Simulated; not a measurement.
Frontier orbitals of C4H8O, SMILES `C/C=C\OC`.

The species carries charge 0 and has multiplicity 1. Geometry: relaxed with PBE0-D4/def2-TZVP. It is one conformer, not always the lowest. Basis def2-TZVPP, the Gaussian-basis code of the program.

```tsv
functional	HOMO (eV)	LUMO (eV)	gap (eV)
LDA (SPW92)	-5.17	-0.28	4.89
PBE	-5.01	-0.05	4.96
r2SCAN	-5.20	0.22	5.42
PBE0	-6.19	0.96	7.15
B3LYP	-5.99	0.70	6.69
r2SCANh	-5.65	0.58	6.23
HSE06 (plane-wave form)	-5.79	0.58	6.37
BHLYP	-7.25	2.02	9.27
ωB97M-V	-8.41	2.93	11.34
```

Against PBE, PBE0 changes HOMO and LUMO by −1.18 and +1.01 eV, ωB97M-V by −3.41 and +2.97 eV. A gap of 4.96 eV thus becomes 11.34 eV for the same molecule, so an orbital gap means little without its functional. A positive LUMO is unbound and depends on the basis.

B3LYP here is the variant with VWN-RPA as its local correlation; programs differ in this.

Wall times of runs on this molecule (13 atoms): PBE0-D4/def2-TZVPP single point, 0.9 s; PBE0-D4/def2-TZVP vibrational analysis, 59 s. They ran on 4 threads of AMD EPYC 9R45. The hosts were shared, and the program was a development build.
